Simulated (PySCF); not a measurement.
Constitutional and geometric isomers with formula C4H6. All species are isolated molecules in the gas phase. Strings in code marks are SMILES.

Level of theory: CAM-B3LYP-D3(BJ)/def2-TZVP (PySCF 2.14.0). Excitations are Tamm–Dancoff values on a coarser integration grid. The basis has no diffuse functions, so Rydberg states are missing or too high.

```csv
species,S1 oscillator strength,T1 excitation (TDA) (eV)
`C(C)C#C`,0.000,5.56
`[C@H]12[C@H](C1)C2`,0.004,6.83
`C=C1CC1`,0.000,4.43
```
